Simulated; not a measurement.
# CH6FSi with multiplicity 2: reaction (atom abstraction by a radical)

Aim: the minimum-energy path and barrier of the reaction (atom abstraction by a radical). The ends are relaxed first, then joined by a nudged elastic band. Meant to form: F2–H9; to break: Si1–F2. The start is a guess near the saddle point, from which both ends are pulled out.

Method: UKS B3LYP-D4/def2-SVP.

## (1) Starting point

Bond lengths: Si1–F2 1.840 Å, Si1–C3 1.870 Å, C3–H4 1.110 Å, C3–H5 1.110 Å, C3–H6 1.110 Å, Si1–H7 1.459 Å, Si1–H8 1.459 Å. Angles: F2–Si1–C3 109.4°, F2–Si1–H7 109.5°, F2–Si1–H8 109.5°, C3–Si1–H7 109.5°, C3–Si1–H8 109.5°, H7–Si1–H8 109.5°, Si1–C3–H4 109.5°, Si1–C3–H5 109.5°, Si1–C3–H6 109.5°, H4–C3–H5 109.4°, H4–C3–H6 109.4°, H5–C3–H6 109.4°.

Coordinates:

```xyz
9

Si    0.0000    0.0000    0.0000
F     0.0000    0.0000    1.8400
C     1.7634    0.0000   -0.6227
H     2.1111   -1.0463   -0.7509
H     1.8119    0.5276   -1.5981
H     2.4154    0.5187    0.1108
H    -0.6877    1.1914   -0.4862
H    -0.6877   -1.1914   -0.4862
H     0.0000    0.0000    3.0600
```

## (2) A restrained relaxation towards end A

Springs on the bonds that form and break draw the guess towards this end; the thresholds are loose.

Input file input.yaml:

```yaml
crystal:
  periodic: [false, false, false]
  atoms:
    - { symbol: Si, position_ang: [0.0, 0.0, 0.0] }
    - { symbol: F, position_ang: [0.0, 0.0, 1.84] }
    - { symbol: C, position_ang: [1.7634, 0.0, -0.6227] }
    - { symbol: H, position_ang: [2.1111, -1.0463, -0.7509] }
    - { symbol: H, position_ang: [1.8119, 0.5276, -1.5981] }
    - { symbol: H, position_ang: [2.4154, 0.5187, 0.1108] }
    - { symbol: H, position_ang: [-0.6877, 1.1914, -0.4862] }
    - { symbol: H, position_ang: [-0.6877, -1.1914, -0.4862] }
    - { symbol: H, position_ang: [0.0, 0.0, 3.06] }
magnetization:
  spin_polarized: true
  initial_magnetization: 1
basis:
  gaussian: { orbitals: def2-SVP }
hamiltonian:
  xc: b3lyp
  dispersion: d4
relax:
  f_tol: 0.15
  max_steps: 25
  restrain:
    - { distance: [1, 8], at: 2.12, k: 30.0 }
    - { distance: [0, 1], at: 1.59, k: 30.0 }
```

Started as:

```console
dft run input.yaml --threads 2 --pin off --max-ram 3072MiB --backend cpu --events-out ev --progress --plain --runs-dir out
```

Log:

```text
Warning: RAYON_NUM_THREADS=2 ignored (pool sized by the plan → 2); use --threads N
The last accepted step is kept in <dir> (removed where the run ends without a failure and the disk answers)
Engine: dft, aarch64-unknown-linux-gnu
Functional definition: B3LYP
  parameter a0 = 0.2
  parameter ax = 0.72
  parameter ac = 0.81
  exchange = (1 - a0 - ax)*slater_x + ax*b88_x + a0*exact_x
  correlation = (1 - ac)*vwn_rpa_c + ac*lyp_c
803 factors; integrals over basis functions are off by at most 3.7e-4 eV
mean field evaluation 1: about -11716.7201 eV, gradient 3.4e1 eV
mean field evaluation 2: about -11713.6566 eV, gradient 4.1e1 eV
mean field evaluation 4: about -11722.0832 eV, gradient 2.3e0 eV
mean field evaluation 8: about -11722.1095 eV, gradient 1.3e-1 eV
mean field evaluation 16: about -11722.1096 eV, gradient 3.8e-5 eV
mean field -11722.10964976 eV, -430.7795840973 hartree, gradient 3.8e-5 eV, S^2 0.753251; 0 other end points of the search recorded, 0 dependent functions left out
the calculation of the forces begins
reference -11722.10990437 eV, -430.7795934543 hartree; 18, 17 occupied and 58, 59 virtual orbitals, 803 factors
relax step   1: F+E_penalty+E_count = -11722.30697377 eV  Δ(F+E_penalty+E_count) = +0.000e0 eV  max|allowed force component| = 3.202e0 eV/Å  E_restraint = 13.08750000 eV  max|allowed force component, restraints' pulls added| = 3.770e1 eV/Å  Δτ_max = 0.0000 Å  (27 SCF iters, accepted)
  distance F 1 - H 8 = 1.2200 Å
  distance Si 0 - F 1 = 1.8400 Å
these checks for a lower state are left out or cut short: starts, cluster_reference, orbital_swaps, neighbouring_geometries, increment
803 factors; integrals over basis functions are off by at most 4.3e-4 eV
mean field -11723.06787786 eV, -430.8147983307 hartree, gradient 1.6e-5 eV, S^2 0.750813; 0 other end points of the search recorded, 0 dependent functions left out
the calculation of the forces begins
reference -11723.06814331 eV, -430.8148080855 hartree; 18, 17 occupied and 58, 59 virtual orbitals, 803 factors
relax step   2: F+E_penalty+E_count = -11723.26923092 eV  Δ(F+E_penalty+E_count) = -9.623e-1 eV  max|allowed force component| = 2.540e0 eV/Å  E_restraint = 4.50895426 eV  max|allowed force component, restraints' pulls added| = 2.193e1 eV/Å  Δτ_max = 0.1949 Å  (32 SCF iters, accepted)
  distance F 1 - H 8 = 1.5827 Å
  distance Si 0 - F 1 = 1.6990 Å
these checks for a lower state are left out or cut short: starts, cluster_reference, orbital_swaps, neighbouring_geometries, increment
803 factors; integrals over basis functions are off by at most 5.4e-4 eV
mean field evaluation 32: about -11723.2655 eV, gradient 1.6e-5 eV
mean field -11723.26552517 eV, -430.8220617353 hartree, gradient 1.6e-5 eV, S^2 0.750269; 0 other end points of the search recorded, 0 dependent functions left out
the calculation of the forces begins
reference -11723.26579374 eV, -430.8220716051 hartree; 18, 17 occupied and 58, 59 virtual orbitals, 803 factors
relax step   3: F+E_penalty+E_count = -11723.46635656 eV  Δ(F+E_penalty+E_count) = -1.971e-1 eV  max|allowed force component| = 3.240e0 eV/Å  E_restraint = 0.47600466 eV  max|allowed force component, restraints' pulls added| = 5.727e0 eV/Å  Δτ_max = 0.1949 Å  (28 SCF iters, accepted)
  distance F 1 - H 8 = 1.9467 Å
  distance Si 0 - F 1 = 1.5488 Å
these checks for a lower state are left out or cut short: starts, cluster_reference, orbital_swaps, neighbouring_geometries, increment
803 factors; integrals over basis functions are off by at most 5.6e-4 eV
mean field -11723.49535511 eV, -430.8305078297 hartree, gradient 3.3e-5 eV, S^2 0.750170; 0 other end points of the search recorded, 0 dependent functions left out
the calculation of the forces begins
reference -11723.49562832 eV, -430.8305178700 hartree; 18, 17 occupied and 58, 59 virtual orbitals, 803 factors
relax step   4: F+E_penalty+E_count = -11723.69211467 eV  Δ(F+E_penalty+E_count) = -2.258e-1 eV  max|allowed force component| = 7.908e-1 eV/Å  E_restraint = 0.00646680 eV  max|allowed force component, restraints' pulls added| = 4.955e-1 eV/Å  Δτ_max = 0.1920 Å  (26 SCF iters, accepted)
  distance F 1 - H 8 = 2.1126 Å
  distance Si 0 - F 1 = 1.6094 Å
these checks for a lower state are left out or cut short: starts, cluster_reference, orbital_swaps, neighbouring_geometries, increment
803 factors; integrals over basis functions are off by at most 5.8e-4 eV
mean field -11723.50959585 eV, -430.8310311671 hartree, gradient 1.2e-5 eV, S^2 0.750158; 0 other end points of the search recorded, 0 dependent functions left out
the calculation of the forces begins
reference -11723.50986919 eV, -430.8310412124 hartree; 18, 17 occupied and 58, 59 virtual orbitals, 803 factors
relax step   5: F+E_penalty+E_count = -11723.70470114 eV  Δ(F+E_penalty+E_count) = -1.259e-2 eV  max|allowed force component| = 1.035e0 eV/Å  E_restraint = 0.01259033 eV  max|allowed force component, restraints' pulls added| = 7.818e-1 eV/Å  Δτ_max = 0.2000 Å  (26 SCF iters, accepted)
  distance F 1 - H 8 = 2.1336 Å
  distance Si 0 - F 1 = 1.6156 Å
these checks for a lower state are left out or cut short: starts, cluster_reference, orbital_swaps, neighbouring_geometries, increment
803 factors; integrals over basis functions are off by at most 5.7e-4 eV
mean field -11723.52402174 eV, -430.8315613091 hartree, gradient 3.6e-5 eV, S^2 0.750161; 0 other end points of the search recorded, 0 dependent functions left out
the calculation of the forces begins
reference -11723.52429525 eV, -430.8315713603 hartree; 18, 17 occupied and 58, 59 virtual orbitals, 803 factors
relax step   6: F+E_penalty+E_count = -11723.72000944 eV  Δ(F+E_penalty+E_count) = -1.531e-2 eV  max|allowed force component| = 7.848e-1 eV/Å  E_restraint = 0.01199417 eV  max|allowed force component, restraints' pulls added| = 4.796e-1 eV/Å  Δτ_max = 0.0373 Å  (25 SCF iters, accepted)
  distance F 1 - H 8 = 2.1308 Å
  distance Si 0 - F 1 = 1.6162 Å
these checks for a lower state are left out or cut short: starts, cluster_reference, orbital_swaps, neighbouring_geometries, increment
803 factors; integrals over basis functions are off by at most 5.8e-4 eV
mean field -11723.53703052 eV, -430.8320393727 hartree, gradient 7.6e-5 eV, S^2 0.750164; 0 other end points of the search recorded, 0 dependent functions left out
the calculation of the forces begins
reference -11723.53730333 eV, -430.8320493985 hartree; 18, 17 occupied and 58, 59 virtual orbitals, 803 factors
relax step   7: F+E_penalty+E_count = -11723.73331224 eV  Δ(F+E_penalty+E_count) = -1.330e-2 eV  max|allowed force component| = 7.387e-1 eV/Å  E_restraint = 0.01056727 eV  max|allowed force component, restraints' pulls added| = 5.990e-2 eV/Å  Δτ_max = 0.1196 Å  (24 SCF iters, accepted)
  distance F 1 - H 8 = 2.1285 Å
  distance Si 0 - F 1 = 1.6151 Å
803 factors; integrals over basis functions are off by at most 5.8e-4 eV
mean field evaluation 64: about -11723.5370 eV, gradient 3.4e-2 eV
mean field -11723.53703052 eV, -430.8320393727 hartree, gradient 7.6e-5 eV, S^2 0.750164; 1 other end points of the search recorded, 0 dependent functions left out
the calculation of the forces begins
reference -11723.53730333 eV, -430.8320493985 hartree; 18, 17 occupied and 58, 59 virtual orbitals, 803 factors
Total energy: -11723.73358505 eV, -430.8392626187 hartree
Atom 0 at    -0.006099     0.017741    -0.075845 Å, force     0.052444     0.080029    -0.738696 eV/Å
Atom 1 at    -0.050150    -0.147457     1.530219 Å, force    -0.027683    -0.097912     0.493276 eV/Å
Atom 2 at     1.771838    -0.000597    -0.648238 Å, force     0.059904     0.001308    -0.005254 eV/Å
Atom 3 at     2.237401    -0.987487    -0.495174 Å, force    -0.016952     0.000452     0.014151 eV/Å
Atom 4 at     1.834504     0.240633    -1.722980 Å, force    -0.020866    -0.011489     0.003159 eV/Å
Atom 5 at     2.370126     0.746305    -0.100979 Å, force    -0.021295     0.007642    -0.005524 eV/Å
Atom 6 at    -0.661901     1.310769    -0.413136 Å, force    -0.015466     0.020086     0.001490 eV/Å
Atom 7 at    -0.775786    -1.112440    -0.663645 Å, force    -0.018163    -0.011124    -0.017810 eV/Å
Atom 8 at     0.006467    -0.067466     3.656478 Å, force     0.008078     0.011007     0.255207 eV/Å
Dipole moment:     0.169459     0.024198    -0.358414 e Å
```

Wall time 16 s (2 threads of Arm Neoverse V1, shared host); peak memory 0.18 GiB.

Step by step:

```tsv
step	energy from step 1 (eV)	largest force component (eV/Å)
1	0.0000	3.2017
2	-0.9623	2.5396
3	-1.1594	3.2399
4	-1.3851	0.7908
5	-1.3977	1.0349
6	-1.4130	0.7848
7	-1.4263	0.7387
```

Step 1 is the start. Energies and forces in the table leave out the springs, which the log lists apart; the run stops on the force with the springs' pull added.

After: Bond lengths: Si1–F2 1.615 Å, Si1–C3 1.868 Å, C3–H4 1.102 Å, C3–H5 1.103 Å, C3–H6 1.102 Å, Si1–H7 1.489 Å, Si1–H8 1.488 Å. Angles: F2–Si1–C3 109.2°, F2–Si1–H7 107.6°, F2–Si1–H8 107.5°, C3–Si1–H7 111.0°, C3–Si1–H8 111.3°, H7–Si1–H8 110.0°, Si1–C3–H4 111.6°, Si1–C3–H5 110.5°, Si1–C3–H6 111.0°, H4–C3–H5 107.9°, H4–C3–H6 108.0°, H5–C3–H6 107.7°.

## (3) Relaxing end A

It starts where the restrained run ended.

Input file input.yaml:

```yaml
crystal:
  periodic: [false, false, false]
  atoms:
    - { symbol: Si, position_ang: [-0.006099, 0.017741, -0.075845] }
    - { symbol: F, position_ang: [-0.05015, -0.147457, 1.530219] }
    - { symbol: C, position_ang: [1.771838, -0.000597, -0.648238] }
    - { symbol: H, position_ang: [2.237401, -0.987487, -0.495174] }
    - { symbol: H, position_ang: [1.834504, 0.240633, -1.72298] }
    - { symbol: H, position_ang: [2.370126, 0.746305, -0.100979] }
    - { symbol: H, position_ang: [-0.661901, 1.310769, -0.413136] }
    - { symbol: H, position_ang: [-0.775786, -1.11244, -0.663645] }
    - { symbol: H, position_ang: [0.006467, -0.067466, 3.656478] }
magnetization:
  spin_polarized: true
  initial_magnetization: 1
basis:
  gaussian: { orbitals: def2-SVP }
hamiltonian:
  xc: b3lyp
  dispersion: d4
relax:
  f_tol: 0.03
  max_steps: 50
```

Started as:

```console
dft run input.yaml --threads 2 --pin off --max-ram 3072MiB --backend cpu --events-out ev --progress --plain --runs-dir out
```

Log, cut to the lines that bear on the results:

```text
Warning: RAYON_NUM_THREADS=2 ignored (pool sized by the plan → 2); use --threads N
[...]
[... 1 set-up line as earlier in the session ...]
[...]
801 factors; integrals over basis functions are off by at most 4.5e-4 eV
[...]
mean field -11723.53703844 eV, -430.8320396638 hartree, gradient 3.6e-5 eV, S^2 0.750164; 0 other end points of the search recorded, 0 dependent functions left out
[...]
reference -11723.53731127 eV, -430.8320496903 hartree; 18, 17 occupied and 58, 59 virtual orbitals, 801 factors
[...]
Atom 4 at     1.860243     0.161106    -1.775343 Å, force     0.001783     0.000299    -0.003850 eV/Å
Atom 5 at     2.350525     0.800978    -0.183954 Å, force     0.001155     0.000254    -0.000821 eV/Å
Atom 6 at    -0.647221     1.337087    -0.459590 Å, force    -0.001259    -0.002487     0.001750 eV/Å
Atom 7 at    -0.777069    -1.074595    -0.813919 Å, force    -0.002640     0.003818     0.001504 eV/Å
Atom 8 at     0.014178    -0.079004     4.140018 Å, force     0.000725     0.000716     0.001742 eV/Å
Dipole moment:     0.178883     0.038243    -0.336921 e Å
```

Wall time 16 s (2 threads of Arm Neoverse V1, shared host); peak memory 0.18 GiB.

Relaxation path:

```tsv
step	energy from step 1 (eV)	largest force component (eV/Å)
1	0.0000	0.7387
2	-0.0269	0.4072
3	-0.0496	0.3341
4	-0.0499	0.4173
5	-0.0570	0.0630
6	-0.0586	0.0232
7	-0.0589	0.0076
```

Step 1 is the start.

After: Bond lengths: Si1–F2 1.634 Å, Si1–C3 1.867 Å, C3–H4 1.102 Å, C3–H5 1.103 Å, C3–H6 1.102 Å, Si1–H7 1.490 Å, Si1–H8 1.490 Å. Angles: F2–Si1–C3 109.1°, F2–Si1–H7 107.5°, F2–Si1–H8 107.5°, C3–Si1–H7 111.3°, C3–Si1–H8 111.2°, H7–Si1–H8 110.0°, Si1–C3–H4 111.1°, Si1–C3–H5 110.2°, Si1–C3–H6 111.1°, H4–C3–H5 108.0°, H4–C3–H6 108.3°, H5–C3–H6 108.0°.

## (4) Pulling towards end B

Springs on the bonds that form and break draw the guess towards this end; the thresholds are loose.

Input file input.yaml:

```yaml
crystal:
  periodic: [false, false, false]
  atoms:
    - { symbol: Si, position_ang: [0.0, 0.0, 0.0] }
    - { symbol: F, position_ang: [0.0, 0.0, 1.84] }
    - { symbol: C, position_ang: [1.7634, 0.0, -0.6227] }
    - { symbol: H, position_ang: [2.1111, -1.0463, -0.7509] }
    - { symbol: H, position_ang: [1.8119, 0.5276, -1.5981] }
    - { symbol: H, position_ang: [2.4154, 0.5187, 0.1108] }
    - { symbol: H, position_ang: [-0.6877, 1.1914, -0.4862] }
    - { symbol: H, position_ang: [-0.6877, -1.1914, -0.4862] }
    - { symbol: H, position_ang: [0.0, 0.0, 3.06] }
magnetization:
  spin_polarized: true
  initial_magnetization: 1
basis:
  gaussian: { orbitals: def2-SVP }
hamiltonian:
  xc: b3lyp
  dispersion: d4
relax:
  f_tol: 0.15
  max_steps: 25
  restrain:
    - { distance: [1, 8], at: 0.92, k: 30.0 }
    - { distance: [0, 1], at: 2.79, k: 30.0 }
output:
  orbitals: {}
```

Started as:

```console
dft run input.yaml --threads 2 --pin off --max-ram 3072MiB --backend cpu --events-out ev --progress --plain --runs-dir out
```

Log:

```text
Warning: RAYON_NUM_THREADS=2 ignored (pool sized by the plan → 2); use --threads N
[... 8 set-up lines as earlier in the session ...]
803 factors; integrals over basis functions are off by at most 3.7e-4 eV
mean field evaluation 1: about -11716.7201 eV, gradient 3.4e1 eV
mean field evaluation 2: about -11713.6566 eV, gradient 4.1e1 eV
mean field evaluation 4: about -11722.0832 eV, gradient 2.3e0 eV
mean field evaluation 8: about -11722.1095 eV, gradient 1.3e-1 eV
mean field evaluation 16: about -11722.1096 eV, gradient 3.8e-5 eV
mean field -11722.10964976 eV, -430.7795840973 hartree, gradient 3.8e-5 eV, S^2 0.753251; 0 other end points of the search recorded, 0 dependent functions left out
[... from here on, the SCF cycles and remarks between the steps are left out, and one step in 2 is shown ...]
relax step   1: F+E_penalty+E_count = -11722.30697377 eV  Δ(F+E_penalty+E_count) = +0.000e0 eV  max|allowed force component| = 3.202e0 eV/Å  E_restraint = 14.88750000 eV  max|allowed force component, restraints' pulls added| = 3.430e1 eV/Å  Δτ_max = 0.0000 Å  (27 SCF iters, accepted)
relax step   2: F+E_penalty+E_count = -11722.17725398 eV  Δ(F+E_penalty+E_count) = +1.297e-1 eV  max|allowed force component| = 2.513e0 eV/Å  E_restraint = 5.74408397 eV  max|allowed force component, restraints' pulls added| = 2.552e1 eV/Å  Δτ_max = 0.1944 Å  (36 SCF iters, accepted)
relax step   4: F+E_penalty+E_count = -11722.76569940 eV  Δ(F+E_penalty+E_count) = -3.384e-1 eV  max|allowed force component| = 7.128e-1 eV/Å  E_restraint = 0.02375446 eV  max|allowed force component, restraints' pulls added| = 1.536e0 eV/Å  Δτ_max = 0.1946 Å  (27 SCF iters, accepted)
relax step   6: F+E_penalty+E_count = -11723.03334788 eV  Δ(F+E_penalty+E_count) = -2.564e-2 eV  max|allowed force component| = 4.770e-1 eV/Å  E_restraint = 0.00831280 eV  max|allowed force component, restraints' pulls added| = 2.766e-1 eV/Å  Δτ_max = 0.1180 Å  (29 SCF iters, accepted)
relax step   8: F+E_penalty+E_count = -11723.07640686 eV  Δ(F+E_penalty+E_count) = -1.660e-2 eV  max|allowed force component| = 6.633e-1 eV/Å  E_restraint = 0.00360057 eV  max|allowed force component, restraints' pulls added| = 5.155e-1 eV/Å  Δτ_max = 0.1929 Å  (28 SCF iters, accepted)
relax step  10: F+E_penalty+E_count = -11723.13632513 eV  Δ(F+E_penalty+E_count) = -1.571e-2 eV  max|allowed force component| = 1.899e0 eV/Å  E_restraint = 0.04299157 eV  max|allowed force component, restraints' pulls added| = 2.992e0 eV/Å  Δτ_max = 0.1943 Å  (29 SCF iters, accepted)
relax step  12: F+E_penalty+E_count = -11723.20165235 eV  Δ(F+E_penalty+E_count) = -2.009e-2 eV  max|allowed force component| = 3.692e-1 eV/Å  E_restraint = 0.00082976 eV  max|allowed force component, restraints' pulls added| = 3.117e-1 eV/Å  Δτ_max = 0.1672 Å  (28 SCF iters, accepted)
relax step  14: F+E_penalty+E_count = -11723.21572853 eV  Δ(F+E_penalty+E_count) = -1.408e-2 eV  max|allowed force component| = 2.267e-1 eV/Å  E_restraint = 0.00120232 eV  max|allowed force component, restraints' pulls added| = 1.328e-1 eV/Å  Δτ_max = 0.0972 Å  (27 SCF iters, accepted)
relax step  16: F+E_penalty+E_count = -11723.23907181 eV  Δ(F+E_penalty+E_count) = -1.536e-2 eV  max|allowed force component| = 2.357e-1 eV/Å  E_restraint = 0.00143272 eV  max|allowed force component, restraints' pulls added| = 7.994e-2 eV/Å  Δτ_max = 0.1500 Å  (28 SCF iters, accepted)
relax step  18: F+E_penalty+E_count = -11723.24500611 eV  Δ(F+E_penalty+E_count) = -5.934e-3 eV  max|allowed force component| = 3.088e-1 eV/Å  E_restraint = 0.00272315 eV  max|allowed force component, restraints' pulls added| = 4.754e-1 eV/Å  Δτ_max = 0.0952 Å  (28 SCF iters, accepted)
relax step  20: F+E_penalty+E_count = -11723.25335728 eV  Δ(F+E_penalty+E_count) = -3.298e-3 eV  max|allowed force component| = 2.294e-1 eV/Å  E_restraint = 0.00169964 eV  max|allowed force component, restraints' pulls added| = 5.604e-2 eV/Å  Δτ_max = 0.0556 Å  (26 SCF iters, accepted)
relax step  22: F+E_penalty+E_count = -11723.25938044 eV  Δ(F+E_penalty+E_count) = -6.023e-3 eV  max|allowed force component| = 2.659e-1 eV/Å  E_restraint = 0.00379058 eV  max|allowed force component, restraints' pulls added| = 4.982e-1 eV/Å  Δτ_max = 0.0941 Å  (29 SCF iters, accepted)
relax step  24: F+E_penalty+E_count = -11723.27042238 eV  Δ(F+E_penalty+E_count) = -4.833e-3 eV  max|allowed force component| = 2.736e-1 eV/Å  E_restraint = 0.00259256 eV  max|allowed force component, restraints' pulls added| = 2.127e-1 eV/Å  Δτ_max = 0.1500 Å  (29 SCF iters, accepted)
relax step  25: F+E_penalty+E_count = -11723.27316937 eV  Δ(F+E_penalty+E_count) = -2.747e-3 eV  max|allowed force component| = 4.603e-1 eV/Å  E_restraint = 0.00176590 eV  max|allowed force component, restraints' pulls added| = 2.453e-1 eV/Å  Δτ_max = 0.1103 Å  (28 SCF iters, accepted)
  distance F 1 - H 8 = 0.9259 Å
  distance Si 0 - F 1 = 2.7991 Å
[...]
this run last wrote the structure of step 25 to <dir>
Error: geometry relaxation did not converge after 25 steps: max|allowed force component| = 4.60e-1 eV/Å without the restraints, 2.45e-1 eV/Å with the forces of `relax.restrain` added, the figure compared with `relax.f_tol` (threshold 1.5e-1). Raise `relax.max_steps` over both its present limit and 25, loosen `relax.f_tol`, or start from a geometry closer to equilibrium; or lower a very stiff `relax.restrain[].k`, which can take fewer steps but ends farther from `at`. Where this run's directory can be resumed (`checkpoint.write`), a resume goes on for up to `relax.max_steps` more
```

Run time: 51 s. Hardware: 2 threads of Arm Neoverse V1, shared host; peak memory 0.2 GiB.

The steps of the relaxation:

```tsv
step	energy from step 1 (eV)	largest force component (eV/Å)
1	0.0000	3.2017
2	0.1297	2.5126
3	-0.1203	4.9390
4	-0.4587	0.7128
5	-0.7007	0.5823
6	-0.7264	0.4770
7	-0.7528	0.3816
8	-0.7694	0.6633
9	-0.8136	0.9022
10	-0.8294	1.8994
11	-0.8746	0.2730
12	-0.8947	0.3692
13x	-0.8929	1.2176
14	-0.9088	0.2267
15	-0.9167	0.5686
16	-0.9321	0.2357
17x	-0.9150	1.4175
18	-0.9380	0.3088
19	-0.9431	0.2572
20	-0.9464	0.2294
21x	-0.9366	1.0435
22	-0.9524	0.2659
23	-0.9586	0.2532
24	-0.9634	0.2736
25	-0.9662	0.4603
```

Step 1 is the start. 3 steps were tried and not accepted (marked x). Energies and forces in the table leave out the springs, which the log lists apart; the run stops on the force with the springs' pull added. The run ended unconverged after 25 steps.

At the last step: Bond lengths: Si1–C3 1.885 Å, C3–H4 1.101 Å, C3–H5 1.104 Å, C3–H6 1.099 Å, Si1–H7 1.494 Å, Si1–H8 1.497 Å, F2–H9 0.926 Å. Angles: Si1–C3–H4 110.8°, Si1–C3–H5 110.4°, Si1–C3–H6 109.7°, H4–C3–H5 108.3°, H4–C3–H6 108.8°, H5–C3–H6 108.8°, C3–Si1–H7 112.4°, C3–Si1–H8 112.1°, H7–Si1–H8 109.7°.

Pairs that crossed the distance rule for bonds on the way: came closer F2–H9; moved apart Si1–F2.

[end of part 1 of 3]
